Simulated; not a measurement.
# triplet SiH3Cl: levels of theory compared

We compute a comparison of 6 runs (UHF/aug-cc-pVDZ, UB3LYP/6-31G*, U-r2SCAN/aug-cc-pVDZ, UB2PLYP/aug-cc-pVDZ, UCAM-B3LYP/aug-cc-pVDZ, USVWN5/aug-cc-pVDZ) of triplet SiH3Cl. 

The calculation is run with an electronic-structure code.

60 further runs of the same task are left out: 2 that didn't finish, 58 set aside as unsound or not needed.

## (1) The structure to begin with

SiH3Cl: 5 atoms, total charge 0, spin state triplet. SMILES of the parent species: `[SiH3]Cl`. Geometry: relaxed at PBE0-D4/def2-TZVP. That shape belongs to the parent species and isn't relaxed for this state.

Bond lengths: Si1–Cl2 2.054 Å, Si1–H3 1.481 Å, Si1–H4 1.481 Å, Si1–H5 1.481 Å. Angles: Cl2–Si1–H3 108.5°, Cl2–Si1–H4 108.5°, Cl2–Si1–H5 108.5°, H3–Si1–H4 110.4°, H3–Si1–H5 110.4°, H4–Si1–H5 110.4°.

## (2) A single-point energy at UHF/aug-cc-pVDZ (run 1)

The input, input.yaml:

```yaml
crystal:
  periodic: [false, false, false]
  atoms:
    - {symbol: Si, position_ang: [-0.112000, 0.018600, -0.030900]}
    - {symbol: Cl, position_ang: [1.838300, -0.513500, 0.329900]}
    - {symbol: H, position_ang: [-0.950900, -0.488300, 1.079100]}
    - {symbol: H, position_ang: [-0.534700, -0.585700, -1.314900]}
    - {symbol: H, position_ang: [-0.190800, 1.495400, -0.104700]}
basis:
  gaussian:
    orbitals: aug-cc-pVDZ
total_charge: 0
magnetization:
  spin_polarized: true
  initial_magnetization: 2
hamiltonian:
  xc: hf
accuracy: high
output: {orbitals: {seedname: orbitals}}
```

Launch:

```console
$ dft run input.yaml --threads 1 --pin off --max-ram 3480MiB --events-out events.jsonl --progress --plain --runs-dir runs
```

Log:

```text
Warning: RAYON_NUM_THREADS=1 ignored (pool sized by the plan → 1); use --threads N
Functional definition: HF
  name "HF"
  exchange = exact_x
  correlation = 0
1640 factors; integrals over basis functions are off by at most 3.8e-9 eV
mean field evaluation 1: about -20405.8988 eV, gradient 8.1e0 eV
mean field evaluation 2: about -20405.9048 eV, gradient 8.1e0 eV
mean field evaluation 4: about -20406.8791 eV, gradient 1.7e0 eV
mean field evaluation 8: about -20407.1680 eV, gradient 3.6e-1 eV
mean field evaluation 16: about -20407.1789 eV, gradient 7.0e-3 eV
mean field evaluation 32: about -20407.1786 eV, gradient 8.1e-2 eV
mean field evaluation 64: about -20407.1788 eV, gradient 2.6e-4 eV
mean field evaluation 96: about -20407.1788 eV, gradient 2.1e-3 eV
mean field evaluation 128: about -20406.4399 eV, gradient 9.3e-1 eV
mean field evaluation 160: about -20406.0526 eV, gradient 2.0e0 eV
mean field evaluation 192: about -20405.2040 eV, gradient 3.0e0 eV
mean field evaluation 224: about -20407.1788 eV, gradient 1.5e-4 eV
mean field evaluation 256: about -20407.1784 eV, gradient 6.1e-2 eV
mean field evaluation 288: about -20405.4701 eV, gradient 3.6e0 eV
mean field evaluation 320: about -20405.6804 eV, gradient 5.3e-1 eV
mean field evaluation 352: about -20407.1788 eV, gradient 2.9e-3 eV
mean field evaluation 384: about -20407.0287 eV, gradient 4.0e0 eV
mean field evaluation 416: about -20406.4811 eV, gradient 1.1e0 eV
mean field evaluation 448: about -20404.0407 eV, gradient 5.9e0 eV
mean field evaluation 480: about -20405.9487 eV, gradient 8.6e-1 eV
mean field evaluation 512: about -20407.1787 eV, gradient 4.0e-2 eV
mean field evaluation 544: about -20407.1785 eV, gradient 5.3e-2 eV
mean field -20407.17894075 eV, -749.9499935900 hartree, gradient 2.5e-8 eV, S^2 2.012529; 4 other end points of the search recorded, 0 dependent functions left out
reference -20407.17894075 eV, -749.9499935900 hartree; 18, 16 occupied and 63, 65 virtual orbitals, 1640 factors
Total energy: -20407.17894075 eV, -749.9499935900 hartree
```

Run time: 19 s. Hardware: 1 thread of Intel Xeon Platinum 8375C at 2.90GHz (Ice Lake), shared host; peak memory 0.29 GiB.

## (3) The energy at UB3LYP/6-31G(d) (spherical functions) (run 2)

Edit input.yaml of step 2 so:

```diff
@@ -10,4 +10,3 @@
   gaussian:
-    orbitals: aug-cc-pVDZ
-total_charge: 0
+    orbitals: 6-31G_st_-spherical.json
 magnetization:
@@ -16,4 +15,5 @@
 hamiltonian:
-  xc: hf
+  xc: {name: B3LYP}
 accuracy: high
-output: {orbitals: {seedname: orbitals}}
+output:
+  orbitals: {seedname: orbitals}
```

The basis set 6-31G* is read from a file made from the Basis Set Exchange's data (not shown).

Launch:

```console
$ dft run input.yaml --threads 1 --pin off --max-ram 3480MiB --events-out events.jsonl --progress --plain --runs-dir runs
```

Log:

```text
Warning: RAYON_NUM_THREADS=1 ignored (pool sized by the plan → 1); use --threads N
Functional definition: B3LYP
  name "B3LYP"
  parameter a0 = 0.2
  parameter ax = 0.72
  parameter ac = 0.81
  exchange = (1 - a0 - ax)*slater_x + ax*b88_x + a0*exact_x
  correlation = (1 - ac)*vwn_rpa_c + ac*lyp_c
854 factors; integrals over basis functions are off by at most 4.0e-9 eV
mean field evaluation 1: about -20441.8595 eV, gradient 9.8e0 eV
mean field evaluation 2: about -20439.8165 eV, gradient 1.9e1 eV
mean field evaluation 4: about -20442.8355 eV, gradient 6.8e-1 eV
mean field evaluation 8: about -20442.9631 eV, gradient 2.0e-1 eV
mean field evaluation 16: about -20442.9635 eV, gradient 1.8e-2 eV
mean field evaluation 32: about -20442.9665 eV, gradient 2.2e-7 eV
mean field evaluation 64: about -20442.9664 eV, gradient 1.2e-4 eV
mean field -20442.96647441 eV, -751.2651611941 hartree, gradient 2.0e-8 eV, S^2 2.003852; 3 other end points of the search recorded, 0 dependent functions left out
reference -20442.96650923 eV, -751.2651624740 hartree; 18, 16 occupied and 24, 26 virtual orbitals, 854 factors
Total energy: -20442.96650923 eV, -751.2651624740 hartree
```

Run time: 15 s. Hardware: 1 thread of Intel Xeon Platinum 8375C at 2.90GHz (Ice Lake), shared host; peak memory 0.2 GiB.

Runs 3 to 5 aren't shown in full; the table further down has their settings and results.

## (4) A single-point energy at USVWN5/aug-cc-pVDZ (run 6)

The input, run.yaml:

```yaml
basis:
  gaussian: {orbitals: aug-cc-pVDZ}
crystal:
  periodic: [false, false, false]
  atoms:
    - symbol: Si
      position_ang: [-0.112000, 0.018600, -0.030900]
    - symbol: Cl
      position_ang: [1.838300, -0.513500, 0.329900]
    - symbol: H
      position_ang: [-0.950900, -0.488300, 1.079100]
    - symbol: H
      position_ang: [-0.534700, -0.585700, -1.314900]
    - symbol: H
      position_ang: [-0.190800, 1.495400, -0.104700]
magnetization: {spin_polarized: true, initial_magnetization: 2}
accuracy: high
output: {orbitals: {seedname: orbitals}}
hamiltonian: {xc: {name: SVWN5}}
```

Launch:

```console
$ dft run run.yaml --threads 1 --pin off --max-ram 3480MiB --events-out events.jsonl --progress --plain --runs-dir runs
```

Log:

```text
Warning: RAYON_NUM_THREADS=1 ignored (pool sized by the plan → 1); use --threads N
Functional definition: SVWN5
  name "SVWN5"
  exchange = slater_x
  correlation = vwn5_c
1640 factors; integrals over basis functions are off by at most 3.8e-9 eV
mean field evaluation 1: about -20367.2337 eV, gradient 1.8e1 eV
mean field evaluation 2: about -20355.2899 eV, gradient 4.0e1 eV
mean field evaluation 4: about -20369.8355 eV, gradient 1.0e1 eV
mean field evaluation 8: about -20370.7691 eV, gradient 3.4e0 eV
mean field evaluation 16: about -20370.8908 eV, gradient 3.3e-2 eV
mean field evaluation 32: about -20369.2198 eV, gradient 2.9e0 eV
mean field evaluation 64: about -20370.8909 eV, gradient 5.2e-4 eV
mean field evaluation 96: about -20370.8805 eV, gradient 4.1e-3 eV
mean field evaluation 128: about -20370.7552 eV, gradient 3.5e0 eV
mean field evaluation 160: about -20370.6090 eV, gradient 1.2e0 eV
mean field -20370.89088277 eV, -748.6164320561 hartree, gradient 1.9e-8 eV, S^2 2.001281; 14 other end points of the search recorded, 0 dependent functions left out
reference -20370.89088712 eV, -748.6164322160 hartree; 18, 16 occupied and 63, 65 virtual orbitals, 1640 factors
Total energy: -20370.89088712 eV, -748.6164322160 hartree
```

Run time: 15 s. Hardware: 1 thread of Intel Xeon Platinum 8375C at 2.90GHz (Ice Lake), shared host; peak memory 0.25 GiB.

## (5) All runs side by side

| run | level | frozen core orbitals | energy (Eh) | HOMO energy (eV) | ⟨S²⟩ | wall time |
| --- | --- | --- | --- | --- | --- | --- |
| 1 | UHF/aug-cc-pVDZ | – | -749.949994 | -3.76 | 2.013 | 19 s |
| 2 | UB3LYP/6-31G* (spherical functions) | – | -751.265162 | -2.06 | 2.004 | 15 s |
| 3 | U-r2SCAN/aug-cc-pVDZ | – | -751.222315 | -2.09 | 2.005 | 86 s |
| 4 | UB2PLYP/aug-cc-pVDZ | 10 | -750.995282 | -3.04 | 2.011 | 46 s |
| 5 | UCAM-B3LYP/aug-cc-pVDZ | – | -751.284021 | -3.52 | 2.008 | 44 s |
| 6 | USVWN5/aug-cc-pVDZ | – | -748.616432 | -2.16 | 2.001 | 15 s |

## (6) What came out

| quantity | value |
| --- | --- |
| run 6: total energy | -748.61643 Eh |
| run 6: HOMO energy (highest over α and β) | -2.16 eV |
| run 6: ⟨S²⟩ | 2.001 |

Totals of different functionals can't be ranked against each other. All runs together took 3.8 min, the longest 86 s.
